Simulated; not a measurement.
Trial structure: CH3O (intended: SMILES [CH2]O), bond C1-H3 stretched by 0.5 A.

```xyz
5

C     -0.3622     0.0857     0.1134
O      0.8585    -0.5083    -0.0313
H     -1.5818    -0.8821    -0.0887
H     -0.4655     1.1479    -0.0047
H      1.5510     0.1567     0.0113
```
Charge 0, spin multiplicity 2.

Problem. Describe the outcome of relaxing it with frozen-core CCSD(T)/def2-TZVP, unrestricted.

Solution. After 9 energy evaluations the energy has fallen by 44.1 kcal/mol and the intended bonds are there. Against the start: Newly counted as bonds: C1–H3 (1.57 → 1.08 Å). The end point (C1): minimum.

Final geometry:
```xyz
5

C     -0.4401     0.0119     0.1293
O      0.7909    -0.5534    -0.0746
H     -1.2599    -0.6669    -0.0605
H     -0.5539     1.0789    -0.0311
H      1.4630     0.1294     0.0370
```

At the end point <S²> of the reference = 0.76. Bonds are judged by distance (1.2 times the sum of covalent radii, 1.32 for bridging hydrogen, 1.5 where pieces are held stiffly; atoms across a flat four-ring of two O, N, S or halogen bridges, and doubly bridged s-block atoms, are not joined).
